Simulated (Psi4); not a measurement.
**One shape, several levels: C4H6O2 (methyl acrylate)**

Aim: a comparison of 3 runs (BHLYP/6-31G*, M06-L/6-31G*, r2SCAN/6-31G*) of C4H6O2 (methyl acrylate). 

Program for the calculation: Psi4 1.11.

2 further runs of the same task are left out: 2 set aside as unsound or not needed.

**1. The system as given**

C4H6O2: 12 atoms, total charge 0, spin state singlet. As SMILES, `C=CC(=O)OC`. One bond was lengthened or shortened from a relaxed shape.

Bond lengths: C1–C2 1.325 Å, C2–C3 1.478 Å, C3–O4 1.384 Å, C3–O5 1.341 Å, O5–C6 1.423 Å, C1–H7 1.084 Å, C1–H8 1.083 Å, C2–H9 1.084 Å, C6–H10 1.091 Å, C6–H11 1.088 Å, C6–H12 1.091 Å. Some angles: C1–C2–C3 120.5°, C2–C3–O4 125.8°, C2–C3–O5 110.7°, O4–C3–O5 123.5°, C3–O5–C6 115.1°, C1–C2–H9 122.5°, C3–C2–H9 117.0°, C2–C1–H7 120.1°, C2–C1–H8 121.6°, O5–C6–H10 110.6°.

**2. The energy at BHLYP/6-31G(d) (spherical functions) (run 1)**

c4h6o2.json

```json
{
 "schema_name": "qcschema_input",
 "schema_version": 1,
 "molecule": {
  "schema_name": "qcschema_molecule",
  "schema_version": 2,
  "symbols": ["C", "C", "C", "O", "O", "C", "H", "H", "H", "H", "H", "H"],
  "geometry": [-4.01051662, 2.48551331, 0.23297111, -1.57201403, 2.28728104, 0.77003127, -0.12505074, 0.02886935, -0.01099254, -1.08300204, -2.02503052, -1.31600527, 2.29360973, 0.21935374, 0.71957558, 3.85338967, -1.86709287, 0.05628171, -4.96312756, 0.98488179, -0.78710306, -5.10126654, 4.12560661, 0.78949545, -0.54797144, 3.74161426, 1.78519214, 3.90119974, -2.11540289, -1.98991373, 5.72780902, -1.42017265, 0.77173202, 3.14682108, -3.60299529, 0.91572915],
  "molecular_charge": 0,
  "molecular_multiplicity": 1,
  "fix_symmetry": "c1",
  "fix_com": true,
  "fix_orientation": true
 },
 "driver": "energy",
 "model": {
  "method": "bhhlyp",
  "basis": "6-31G*"
 },
 "keywords": {
  "puream": true,
  "e_convergence": 1e-09,
  "d_convergence": 1e-08,
  "scf_type": "pk",
  "dft_radial_points": 99,
  "dft_spherical_points": 590
 }
}
```

The run is started by

```bash
$ psi4 --qcschema c4h6o2.json -n 1 --memory 1600MB
```

stdout:

```text
[...]
  Running in c1 symmetry.
[...]
  Nuclear repulsion =  223.570553040875694
[...]
  Multiplicity = 1
[...]
  Nalpha       = 23
  Nbeta        = 23
[...]
    Number of basis functions: 96
[...]
   @RKS iter   1:  -306.03154000621345   -9.18527e-01   7.22197e-03 DIIS/ADIIS
[...]
   @RKS iter  14:  -306.24992192664257   -7.38964e-13   3.61210e-09 DIIS
[...]
    Orbital Energies [Eh]
    ---------------------
    Doubly Occupied:
       1A    -19.757515     2A    -19.671152     3A    -10.745629
       4A    -10.643171     5A    -10.615623     6A    -10.613930
       7A     -1.244018     8A     -1.069453     9A     -0.918090
      10A     -0.840711    11A     -0.724573    12A     -0.644638
      13A     -0.595635    14A     -0.563310    15A     -0.561610
      16A     -0.508703    17A     -0.490204    18A     -0.449910
      19A     -0.445403    20A     -0.421292    21A     -0.358689
      22A     -0.329473    23A     -0.323576
[...]
  @RKS Final Energy:  -306.24992192664257
   => Energetics <=
    Nuclear Repulsion Energy =            223.5705530408756943
    One-Electron Energy =                -859.2780757378516228
    Two-Electron Energy =                 350.6998908078656427
    DFT Exchange-Correlation Energy =     -21.2422900375322676
    Empirical Dispersion Energy =           0.0000000000000000
    VV10 Nonlocal Energy =                  0.0000000000000000
    Total Energy =                       -306.2499219266425712
[...]
 Multipole Moments:
 ------------------------------------------------------------------------------------
     Multipole            Electronic (a.u.)      Nuclear  (a.u.)        Total (a.u.)
 ------------------------------------------------------------------------------------
 L = 1.  Multiply by 2.5417464519 to convert [e a0] to [Debye]
 Dipole X            :         -0.3518089            0.7231755            0.3713666
 Dipole Y            :         -4.1524707            4.8755426            0.7230719
 Dipole Z            :         -2.5352940            3.0034437            0.4681498
 Magnitude           :                                                    0.9380354
[...]
```

The result, in JSON:

```text
{
 "driver": "energy",
 "model": {
  "method": "bhhlyp",
  "basis": "6-31G*"
 },
 "success": true,
 "return_result": -306.24992192664257,
 "properties": {
  "calcinfo_nbasis": 96,
  "calcinfo_nmo": 96,
  "calcinfo_nalpha": 23,
  "calcinfo_nbeta": 23,
  "calcinfo_natom": 12,
  "nuclear_repulsion_energy": 223.5705530408757,
  "return_energy": -306.24992192664257,
  "scf_one_electron_energy": -859.2780757378516,
  "scf_two_electron_energy": 350.69989080786564,
  "scf_xc_energy": -21.242290037532268,
  "scf_dipole_moment": [0.3713666170616934, 0.7230719085253376, 0.46814979056911277],
  "scf_total_energy": -306.24992192664257,
  "scf_iterations": 14
 }
}
```

It took 26 s on 1 thread of Intel Xeon Platinum 8488C (Sapphire Rapids), shared host; peak memory 0.89 GiB.

**3. Energy and forces at M06-L/6-31G(d) (spherical functions) (run 2)**

job.inp

```
memory 1600 MB

molecule m {
  0 1
  C
  C 1 1.325483
  C 2 1.478302 1 120.54962
  O 3 1.3839 2 125.78175 1 -0.02446
  O 3 1.340807 4 123.54474 2 179.99545
  C 5 1.422506 3 115.11199 4 0.00558
  H 1 1.084479 2 120.08615 3 0.01049
  H 1 1.083116 7 118.31838 2 -179.99542
  H 2 1.083754 1 122.47064 8 -0.00057
  H 6 1.091037 5 110.59856 3 60.11018
  H 6 1.08772 10 110.51664 5 -116.98374
  H 6 1.091087 11 110.51587 10 120.33865
  symmetry c1
  no_reorient
  no_com
}

set basis 6-31G*
set reference rks
set puream true
set e_convergence 1e-09
set d_convergence 1e-08
set scf_type pk
set dft_radial_points 99
set dft_spherical_points 590

result = gradient('m06-l')
```

The run is started by

```bash
$ psi4 -n 1 job.inp job.out
```

job.out (excerpt; [...] marks lines left out):

```text
[...]
  Running in c1 symmetry.
[...]
  Nuclear repulsion =  223.570589347900267
[...]
  Multiplicity = 1
[...]
  Nalpha       = 23
  Nbeta        = 23
[...]
    Number of basis functions: 96
[...]
   @RKS iter   1:  -306.07668742055398   -5.87360e-01   8.49376e-03 DIIS/ADIIS
[...]
   @RKS iter  13:  -306.39188979777003   -6.48015e-12   3.32433e-09 DIIS
[...]
  @RKS Final Energy:  -306.39188979777003
   => Energetics <=
    Nuclear Repulsion Energy =            223.5705893479002668
    One-Electron Energy =                -859.3601755642656599
    Two-Electron Energy =                 370.3893813031664877
    DFT Exchange-Correlation Energy =     -40.9916848845711712
    Empirical Dispersion Energy =           0.0000000000000000
    VV10 Nonlocal Energy =                  0.0000000000000000
    Total Energy =                       -306.3918897977700340
[...]
 Multipole Moments:
[...]
  -Total Gradient:
     Atom            X                  Y                   Z
    ------   -----------------  -----------------  -----------------
       1        0.000008326779    -0.000759618466     0.009171816394
       2       -0.000006387437     0.017541959306    -0.009739269906
       3        0.000065490239     0.119190916676     0.055610671218
       4       -0.000060359699    -0.144127775289    -0.065168167231
       5       -0.000000956284     0.004954135254     0.012436749153
       6        0.000007504201     0.004655928209    -0.003493054790
       7       -0.000004265054     0.002256328346     0.001050270453
       8        0.000000927057    -0.002002680805     0.001917917864
       9       -0.000003409769    -0.001769182462    -0.002874117057
      10       -0.001201977698     0.000828761130     0.001424990716
      11        0.000004311256    -0.001574257958    -0.001756437582
      12        0.001189831001     0.000811556523     0.001409950066
[...]
```

Run time: 61 s. Hardware: 1 thread of Intel Xeon Platinum 8488C (Sapphire Rapids), shared host; peak memory 0.87 GiB.

**4. Energy and gradient at r2SCAN/6-31G(d) (spherical functions) (run 3)**

c4h6o2.py

```python
import psi4

psi4.set_memory('1600 MB')
psi4.set_num_threads(1)
psi4.core.set_output_file('psi4.out', False)

m = psi4.geometry("""
C     -2.122274     1.315277     0.123283
C     -0.831874     1.210377     0.407483
C     -0.066174     0.015277    -0.005817
O     -0.573100    -1.071600    -0.696400
O      1.213726     0.116077     0.380783
C      2.039126    -0.988023     0.029783
H     -2.626374     0.521177    -0.416517
H     -2.699474     2.183177     0.417783
H     -0.289974     1.979977     0.944683
H      2.064426    -1.119423    -1.053017
H      3.031026    -0.751523     0.408383
H      1.665226    -1.906623     0.484583
symmetry c1
""")

psi4.set_options({
    'basis': '6-31G*',
    'reference': 'rks',
    'puream': True,
    'e_convergence': 1e-09,
    'd_convergence': 1e-08,
    'scf_type': 'pk',
    'dft_radial_points': 99,
    'dft_spherical_points': 590,
})

e_tot, wfn = psi4.gradient("r2scan", return_wfn=True)
psi4.oeprop(wfn, "LOWDIN_CHARGES", "DIPOLE", "WIBERG_LOWDIN_INDICES")
print('gradient / Eh bohr^-1')
print(e_tot.np.round(6))
print(f'energy = {wfn.energy():.10f} Eh')
```

The run is started by

```bash
$ python c4h6o2.py
```

psi4.out (excerpt; [...] marks lines left out):

```text
[...]
  Running in c1 symmetry.
[...]
  Nuclear repulsion =  223.570552885587631
[...]
  Multiplicity = 1
[...]
  Nalpha       = 23
  Nbeta        = 23
[...]
    Number of basis functions: 96
[...]
   @RKS iter   1:  -305.93407549527069   -5.17162e-01   8.60770e-03 DIIS/ADIIS
[...]
   @RKS iter  14:  -306.26006753360565   -9.09495e-13   1.05391e-09 DIIS
[...]
    Orbital Energies [Eh]
    ---------------------
    Doubly Occupied:
       1A    -19.035115     2A    -18.948181     3A    -10.180075
       4A    -10.095336     5A    -10.066837     6A    -10.062474
       7A     -1.066965     8A     -0.901878     9A     -0.768415
      10A     -0.703953    11A     -0.597595    12A     -0.525835
      13A     -0.481929    14A     -0.449523    15A     -0.449288
      16A     -0.399853    17A     -0.385918    18A     -0.350613
      19A     -0.347721    20A     -0.317385    21A     -0.273362
      22A     -0.244248    23A     -0.217376
[...]
  @RKS Final Energy:  -306.26006753360565
   => Energetics <=
    Nuclear Repulsion Energy =            223.5705528855876310
    One-Electron Energy =                -859.3283618355856106
    Two-Electron Energy =                 370.3278737763890263
    DFT Exchange-Correlation Energy =     -40.8301323599966750
    Empirical Dispersion Energy =           0.0000000000000000
    VV10 Nonlocal Energy =                  0.0000000000000000
    Total Energy =                       -306.2600675336056497
[...]
  -Total Gradient:
     Atom            X                  Y                   Z
    ------   -----------------  -----------------  -----------------
       1        0.013680911649    -0.000980552147     0.003070745618
       2       -0.012313269806     0.013149030645     0.003535916373
       3        0.049560253720     0.098803077416     0.063665897806
       4       -0.057093216155    -0.117442710522    -0.075222295099
       5        0.012004739554     0.000633869270     0.003473011604
       6       -0.006340986374     0.007961152552     0.002421718959
       7        0.000644002079     0.002104152059     0.001254619082
       8        0.001664412754    -0.002400905316    -0.000798226698
       9       -0.002917232810    -0.001299043036    -0.001427609065
      10        0.001297203798    -0.000160875397     0.002081919658
      11       -0.001978496991    -0.001637130720    -0.001363681016
      12        0.001998301174     0.001228321662    -0.000659297623
[...]
```

On the terminal:

```text
gradient / Eh bohr^-1
[[ 0.013681 -0.000981  0.003071]
 [-0.012313  0.013149  0.003536]
 [ 0.04956   0.098803  0.063666]
 [-0.057093 -0.117443 -0.075222]
 [ 0.012005  0.000634  0.003473]
 [-0.006341  0.007961  0.002422]
 [ 0.000644  0.002104  0.001255]
 [ 0.001664 -0.002401 -0.000798]
 [-0.002917 -0.001299 -0.001428]
 [ 0.001297 -0.000161  0.002082]
 [-0.001978 -0.001637 -0.001364]
 [ 0.001998  0.001228 -0.000659]]
energy = -306.2600675336 Eh
```

Wall time 70 s (1 thread of Intel Xeon Platinum 8488C (Sapphire Rapids), shared host); peak memory 0.88 GiB.

**5. Overview of the runs**

| run | level | task | properties | energy (Eh) | dipole moment (D) | HOMO energy (eV) | LUMO energy (eV) | wall time |
| --- | --- | --- | --- | --- | --- | --- | --- | --- |
| 1 | BHLYP/6-31G* (spherical functions) | energy | – | -306.249922 | 2.38 | -8.80 | -0.39 | 26 s |
| 2 | M06-L/6-31G* (spherical functions) | gradient | – | -306.391890 | 2.27 | -5.86 | -2.29 | 61 s |
| 3 | r2SCAN/6-31G* (spherical functions) | gradient | (lowdin, dipole, wiberg) | -306.260068 | 2.25 | -5.92 | -2.32 | 70 s |

**6. Summary of results**

| quantity | value |
| --- | --- |
| run 3: total energy | -306.26007 Eh |
| run 3: dipole moment | 2.25 D |
| run 3: HOMO energy | -5.92 eV |
| run 3: LUMO energy | -2.32 eV |
| run 3: HOMO–LUMO gap | 3.60 eV |
| run 3: largest force on an atom | 7.749 eV/Å |

In words: The dipole moment (its size) runs from 2.25 D (r2SCAN/6-31G*) to 2.38 D (BHLYP/6-31G*). The HOMO–LUMO gap runs from 3.58 eV (M06-L/6-31G*) to 8.42 eV (BHLYP/6-31G*). Totals of different functionals can't be ranked against each other. All runs together took 2.6 min, the longest 70 s.
